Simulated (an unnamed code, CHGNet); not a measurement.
## How the equilibrium volume per atom of solid chlorine moves with the method

No measured value is used here.

Problem. Put these levels in order of the equilibrium volume per atom that they give for solid chlorine, smallest first: CHGNet-r²SCAN (CHGNet), LDA (unnamed code), r²SCAN-D4 (unnamed code).

Solution. LDA (22.38 Å³/atom), r²SCAN-D4 (26.59 Å³/atom), CHGNet-r²SCAN (30.37 Å³/atom)

LDA: the cell comes from a level without a dispersion term, which matters for the spacing of layers, chains or molecules. Cutoffs and k meshes differ between the levels. The unnamed code's density-functional and Hartree–Fock values are scalar-relativistic unless marked +SOC, with PAW data made under PBE.

Machine-learned potentials (CHGNet-r²SCAN) are trained on DFT data, which may include these solids.
